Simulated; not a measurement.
Isomers of C4H8O, relaxed with PBE0-D4/def2-TZVP; electronic energies, one conformer each and not always the lowest. Functionals use def2-TZVPP; CBS adds triple-zeta CCSD(T) − MP2 to the MP2 limit of def2-TZVPP and def2-QZVPP.

Question: Order them by energy at frozen-core CCSD(T)/CBS, lowest first. (Estimate.)
A. `CC(C)C=O`
B. `OC1CCC1`
C. `CC1(O)CC1`
D. `C1CCOC1`
E. `CC1COC1`
F. `C[C@@H]1O[C@H]1C`
G. `CCC(C)=O`

Answer: G (0.0 kcal/mol), A (6.0 kcal/mol), D (11.3 kcal/mol), B (21.0 kcal/mol), C (22.5 kcal/mol), F (24.3 kcal/mol), E (29.4 kcal/mol).

Question: How do B3LYP-D4, PBE-D4, B2PLYP, r2SCAN-D4 place them (kcal/mol, against `CCC(C)=O`)? (Estimate.)

Answer: Computed: 
```
            isomer  B3LYP-D4  PBE-D4  B2PLYP  r2SCAN-D4
       `CC1(O)CC1`      25.5    22.4    24.9       23.0
         `C1CCOC1`      14.1    12.4    13.8       12.9
         `CC1COC1`      31.7    29.2    31.6       31.2
        `CC(C)C=O`       6.7     6.7     6.5        7.2
         `OC1CCC1`      25.2    21.8    24.4       23.6
`C[C@@H]1O[C@H]1C`      26.1    22.7    25.5       23.7
```

B3LYP here is the variant with VWN-RPA as its local correlation; programs differ in this.

Wall-clock times of runs on species here (13 atoms): PBE-D4/def2-TZVPP single point (7 runs), 2 to 2.8 s each; CCSD(T)/def2-TZVPP single point (7 runs), 1.7 to 3.5 min each. They ran on 4 threads of various Arm Neoverse and Intel Xeon processors. The hosts were shared with other jobs. The program was a development build.
